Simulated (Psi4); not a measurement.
# UMP2/aug-cc-pVDZ (sfX2C, Cholesky decomposition, density fitting for correlation) run of HNO3 (nitric acid)

What is the energy difference between two shapes of HNO3 (nitric acid) at UMP2/aug-cc-pVDZ (sfX2C, Cholesky decomposition, density fitting for correlation)? 

The results are computed with Psi4 1.11.

## (1) The molecule

The species is HNO3 (5 atoms), meant as a singlet with charge 0. As SMILES, `O=[N+]([O-])O`. The shape is that of a GFN2-xTB optimisation. This is one conformer, not always the lowest.

Bond lengths: O1–N2 1.175 Å, N2–O3 1.185 Å, N2–O4 1.391 Å, O4–H5 0.973 Å. Angles: O1–N2–O3 130.4°, O1–N2–O4 114.4°, O3–N2–O4 115.3°, N2–O4–H5 111.0°.

## (2) A single-point energy at UMP2/aug-cc-pVDZ (sfX2C, Cholesky decomposition, density fitting for correlation)

File hno3.xyz:

```xyz
5
HNO3
O      1.318740    -0.318760     0.748000
N      0.260500    -0.302640     0.238440
O     -0.568430    -1.146740     0.163380
O     -0.063720     0.904390    -0.372480
H     -0.947090     0.863740    -0.777330
```

File run_ase.py:

```python
import numpy as np
from ase.calculators.psi4 import Psi4
from ase.io import read

atoms = read('hno3.xyz')
calc = Psi4(atoms=atoms, method='mp2', basis='aug-cc-pVDZ', memory='1600MB', num_threads=1, charge=0, multiplicity=1, label='psi4-calc', reference='uhf')
calc.psi4.set_options({'scf_type': 'cd', 'freeze_core': True, 'mp2_type': 'df', 'relativistic': 'x2c'})
atoms.calc = calc

print(f'energy: {atoms.get_potential_energy():.6f} eV')
```

Run with:

```console
$ python run_ase.py
```

psi4-calc.dat:

```text
Relativistic analytic gradients are not implemented yet, re-routing to finite differences.

   => Loading Basis Set <=

    Name: AUG-CC-PVDZ
    Role: ORBITAL
    Keyword: BASIS

         ---------------------------------------------------------
                                   SCF
                              UHF Reference
                        1 Threads,   1525 MiB Core
         ---------------------------------------------------------

  ==> Geometry <==

    Molecular point group: c1
    Full point group: C1

    Geometry (in Angstrom), charge = 0, multiplicity = 1:

       Center              X                  Y                   Z               Mass
    ------------   -----------------  -----------------  -----------------  -----------------
         O            1.101657554794    -0.122836956782     0.570604559487    15.994914619570
         N            0.043417554794    -0.106716956782     0.061044559487    14.003074004430
         O           -0.785512445206    -0.950816956782    -0.014015440513    15.994914619570
         O           -0.280802445206     1.100313043218    -0.549875440513    15.994914619570
         H           -1.164172445206     1.059663043218    -0.954725440513     1.007825032230

  Running in c1 symmetry.

  Rotational constants: A =      0.45331  B =      0.40993  C =      0.21527 [cm^-1]
  Rotational constants: A =  13589.99380  B =  12289.42403  C =   6453.51443 [MHz]
  Nuclear repulsion =  128.106397816825250

  Charge       = 0
  Multiplicity = 1
  Electrons    = 32
  Nalpha       = 16
  Nbeta        = 16

  ==> Algorithm <==

  SCF Algorithm Type is CD.
  DIIS enabled.
  MOM disabled.
  Fractional occupation disabled.
  Guess Type is SAD.
  Energy threshold   = 1.00e-08
  Density threshold  = 1.00e-08
  Integral threshold = 1.00e-12

  ==> Primary Basis <==

  Basis Set: AUG-CC-PVDZ
    Blend: AUG-CC-PVDZ
    Number of shells: 41
    Number of basis functions: 101
    Number of Cartesian functions: 109
    Spherical Harmonics?: true
    Max angular momentum: 2

   => Loading Basis Set <=

    Name: (AUG-CC-PVDZ AUX)
    Role: DECON
    Keyword: BASIS_RELATIVISTIC

  ==> Integral Setup <==

  ==> CDJK: Cholesky-decomposed J/K Matrices <==

    J tasked:                     Yes
    K tasked:                     Yes
    wK tasked:                     No
    Integrals threads:              1
    Memory [MiB]:                1144
    Algorithm:                   Core
    Integral Cache:              NONE
    Schwarz Cutoff:             1E-12
    Cholesky tolerance:      1.00E-04
    No. Cholesky vectors:         444

 OEINTS: Using relativistic (X2C) overlap, kinetic, and potential integrals.
         ------------------------------------------------------------
         Spin-Free X2C Integrals at the One-Electron Level (SFX2C-1e)
         ------------------------------------------------------------

  ==> X2C Options <==

    Computational Basis: AUG-CC-PVDZ
    X2C Basis: (AUG-CC-PVDZ AUX)
    The X2C Hamiltonian will be computed in the X2C Basis

    Comparing only 101 out of 151 elements of H_Dirac

    The 1-norm of |H_X2C - H_Dirac| is: 59.707189720215

    WARNING: The X2C and Dirac Hamiltonians have substatially different eigenvalues!
             This is probably caused by the recontraction of the basis set.

  Minimum eigenvalue in the overlap matrix is 4.0987996463E-04.
  Reciprocal condition number of the overlap matrix is 5.3688978970E-05.
    Using symmetric orthogonalization.

  ==> Pre-Iterations <==

  SCF Guess: Superposition of Atomic Densities via on-the-fly atomic UHF (no occupation information).

   -------------------------
    Irrep   Nso     Nmo
   -------------------------
     A        101     101
   -------------------------
    Total     101     101
   -------------------------

  ==> Iterations <==

                        Total Energy        Delta E     RMS |[F,P]|

   @UHF iter SAD:  -279.19657965736576   -2.79197e+02   0.00000e+00
   @UHF iter   1:  -279.46815548800021   -2.71576e-01   7.32779e-03 ADIIS/DIIS
   @UHF iter   2:  -279.56215491993976   -9.39994e-02   5.73810e-03 ADIIS/DIIS
   @UHF iter   3:  -279.67018335322751   -1.08028e-01   4.80989e-04 ADIIS/DIIS
   @UHF iter   4:  -279.67198366009416   -1.80031e-03   2.01394e-04 ADIIS/DIIS
   @UHF iter   5:  -279.67228675480868   -3.03095e-04   7.96681e-05 DIIS
   @UHF iter   6:  -279.67235711915373   -7.03643e-05   2.68048e-05 DIIS
   @UHF iter   7:  -279.67236685667581   -9.73752e-06   1.13575e-05 DIIS
   @UHF iter   8:  -279.67236796815138   -1.11148e-06   4.90576e-06 DIIS
   @UHF iter   9:  -279.67236820095616   -2.32805e-07   1.44807e-06 DIIS
   @UHF iter  10:  -279.67236822459427   -2.36381e-08   3.79496e-07 DIIS
   @UHF iter  11:  -279.67236822629411   -1.69985e-09   9.39659e-08 DIIS
   @UHF iter  12:  -279.67236822639006   -9.59517e-11   2.80714e-08 DIIS
   @UHF iter  13:  -279.67236822640160   -1.15392e-11   1.02818e-08 DIIS
   @UHF iter  14:  -279.67236822640342   -1.81899e-12   3.00568e-09 DIIS
  Energy and wave function converged.

  ==> Post-Iterations <==

   @Spin Contamination Metric:   4.263256415E-14
   @S^2 Expected:                0.000000000E+00
   @S^2 Observed:                4.263256415E-14
   @S   Expected:                0.000000000E+00
   @S   Observed:                0.000000000E+00

    Orbital Energies [Eh]
    ---------------------

    Alpha Occupied:

       1A    -20.709321     2A    -20.672056     3A    -20.666511
       4A    -15.958877     5A     -1.716475     6A     -1.490276
       7A     -1.450997     8A     -0.966061     9A     -0.840040
      10A     -0.806468    11A     -0.791869    12A     -0.694041
      13A     -0.582377    14A     -0.551579    15A     -0.528770
      16A     -0.501804

    Alpha Virtual:

      17A      0.028675    18A      0.089364    19A      0.106523
      20A      0.118228    21A      0.154705    22A      0.157763
      23A      0.171913    24A      0.195466    25A      0.219280
      26A      0.224839    27A      0.236177    28A      0.274686
      29A      0.277621    30A      0.294546    31A      0.309254
      32A      0.313917    33A      0.327237    34A      0.394390
      35A      0.405141    36A      0.435855    37A      0.450176
      38A      0.529765    39A      0.575432    40A      0.593640
      41A      0.709228    42A      0.714730    43A      0.756296
      44A      0.826180    45A      0.829380    46A      0.905502
      47A      0.958172    48A      0.977770    49A      1.035804
      50A      1.088971    51A      1.142482    52A      1.158754
      53A      1.162595    54A      1.172854    55A      1.212921
      56A      1.235581    57A      1.241846    58A      1.260702
      59A      1.277614    60A      1.289845    61A      1.327281
      62A      1.354418    63A      1.437008    64A      1.468125
      65A      1.531655    66A      1.655393    67A      1.740983
      68A      1.849622    69A      1.877671    70A      1.946227
      71A      2.025440    72A      2.060540    73A      2.125815
      74A      2.208633    75A      2.320767    76A      2.320873
      77A      2.369200    78A      2.405331    79A      2.419168
      80A      2.507183    81A      2.765457    82A      2.887929
      83A      3.006285    84A      3.358032    85A      3.440160
      86A      3.576923    87A      3.586621    88A      3.616448
      89A      3.622933    90A      3.624734    91A      3.634099
      92A      3.644785    93A      3.672269    94A      3.811190
      95A      3.843525    96A      3.904068    97A      3.974129
      98A      4.086538    99A      4.189614   100A      4.215073
     101A      4.405276

    Beta Occupied:

       1A    -20.709321     2A    -20.672056     3A    -20.666511
       4A    -15.958877     5A     -1.716475     6A     -1.490276
       7A     -1.450997     8A     -0.966061     9A     -0.840040
      10A     -0.806468    11A     -0.791869    12A     -0.694041
      13A     -0.582377    14A     -0.551579    15A     -0.528770
      16A     -0.501804

    Beta Virtual:

      17A      0.028675    18A      0.089364    19A      0.106523
      20A      0.118228    21A      0.154705    22A      0.157763
      23A      0.171913    24A      0.195466    25A      0.219280
      26A      0.224839    27A      0.236177    28A      0.274686
      29A      0.277621    30A      0.294546    31A      0.309254
      32A      0.313917    33A      0.327237    34A      0.394390
      35A      0.405141    36A      0.435855    37A      0.450176
      38A      0.529765    39A      0.575432    40A      0.593640
      41A      0.709228    42A      0.714730    43A      0.756296
      44A      0.826180    45A      0.829380    46A      0.905502
      47A      0.958172    48A      0.977770    49A      1.035804
      50A      1.088971    51A      1.142482    52A      1.158754
      53A      1.162595    54A      1.172854    55A      1.212921
      56A      1.235581    57A      1.241846    58A      1.260702
      59A      1.277614    60A      1.289845    61A      1.327281
      62A      1.354418    63A      1.437008    64A      1.468125
      65A      1.531655    66A      1.655393    67A      1.740983
      68A      1.849622    69A      1.877671    70A      1.946227
      71A      2.025440    72A      2.060540    73A      2.125815
      74A      2.208633    75A      2.320767    76A      2.320873
      77A      2.369200    78A      2.405331    79A      2.419168
      80A      2.507183    81A      2.765457    82A      2.887929
      83A      3.006285    84A      3.358032    85A      3.440160
      86A      3.576923    87A      3.586621    88A      3.616448
      89A      3.622933    90A      3.624734    91A      3.634099
      92A      3.644785    93A      3.672269    94A      3.811190
      95A      3.843525    96A      3.904068    97A      3.974129
      98A      4.086538    99A      4.189614   100A      4.215073
     101A      4.405276

    Final Occupation by Irrep:
              A
    DOCC [    16 ]
    SOCC [     0 ]
    NA   [    16 ]
    NB   [    16 ]

  @UHF Final Energy:  -279.67236822640342

   => Energetics <=

    Nuclear Repulsion Energy =            128.1063978168252504
    One-Electron Energy =                -637.7024883983915515
    Two-Electron Energy =                 229.9237223551628517
    Total Energy =                       -279.6723682264034210

  UHF NO Occupations:
  HONO-2 :   14  A 2.0000000
  HONO-1 :   15  A 2.0000000
  HONO-0 :   16  A 2.0000000
  LUNO+0 :   17  A 0.0000000
  LUNO+1 :   18  A 0.0000000
  LUNO+2 :   19  A 0.0000000
  LUNO+3 :   20  A 0.0000000

Computation Completed

Properties will be evaluated at   0.000000,   0.000000,   0.000000 [a0]

Properties computed using the SCF density matrix

 Multipole Moments:

 ------------------------------------------------------------------------------------
     Multipole            Electronic (a.u.)      Nuclear  (a.u.)        Total (a.u.)
 ------------------------------------------------------------------------------------

 L = 1.  Multiply by 2.5417464519 to convert [e a0] to [Debye]
 Dipole X            :          0.3486572           -1.0913324           -0.7426752
 Dipole Y            :         -0.4533567            0.9938398            0.5404831
 Dipole Z            :          0.3374052           -0.8951710           -0.5577658
 Magnitude           :                                                    1.0746121

 ------------------------------------------------------------------------------------

	total time  =          2 seconds =       0.03 minutes

  //>>>>>>>>>>>>>>>>>>>>>>>>>>>>>>>>>>>//
  //               DFMP2               //
  //<<<<<<<<<<<<<<<<<<<<<<<<<<<<<<<<<<<//

   => Loading Basis Set <=

    Name: (AUG-CC-PVDZ AUX)
    Role: RIFIT
    Keyword: DF_BASIS_MP2

	 --------------------------------------------------------
	                          DF-MP2
	      2nd-Order Density-Fitted Moller-Plesset Theory
	              UMP2 Wavefunction,   1 Threads

	 --------------------------------------------------------

	 --------------------------------------------------------
	                 NBF =   101, NAUX =   311
	 --------------------------------------------------------
	   CLASS    FOCC     OCC    AOCC    AVIR     VIR    FVIR
	   ALPHA       4      16      12      85      85       0
	    BETA       4      16      12      85      85       0
	 --------------------------------------------------------

	-----------------------------------------------------------
	 ==================> DF-MP2 Energies <====================
	-----------------------------------------------------------
	 Reference Energy          =    -279.6723682264034210 [Eh]
	 Singles Energy            =      -0.0000000000000000 [Eh]
	 Same-Spin Energy          =      -0.2184117290343007 [Eh]
	 Opposite-Spin Energy      =      -0.5612644663613143 [Eh]
	 Correlation Energy        =      -0.7796761953956151 [Eh]
	 Total Energy              =    -280.4520444217990303 [Eh]
	-----------------------------------------------------------
	 ================> DF-SCS-MP2 Energies <==================
	-----------------------------------------------------------
	 SCS Same-Spin Scale       =       0.3333333333333333 [-]
	 SCS Opposite-Spin Scale   =       1.2000000000000000 [-]
	 SCS Same-Spin Energy      =      -0.0728039096781002 [Eh]
	 SCS Opposite-Spin Energy  =      -0.6735173596335772 [Eh]
	 SCS Correlation Energy    =      -0.7463212693116774 [Eh]
	 SCS Total Energy          =    -280.4186894957151139 [Eh]
	-----------------------------------------------------------

	total time  =          0 seconds =       0.00 minutes
```

On the terminal:

```text
energy: -7631.488842 eV
```

Run time: 3.6 s. Hardware: 1 thread of Intel Xeon 6975P-C (Granite Rapids), shared host; peak memory 0.28 GiB.

(Part 1 of 2 ends here.)
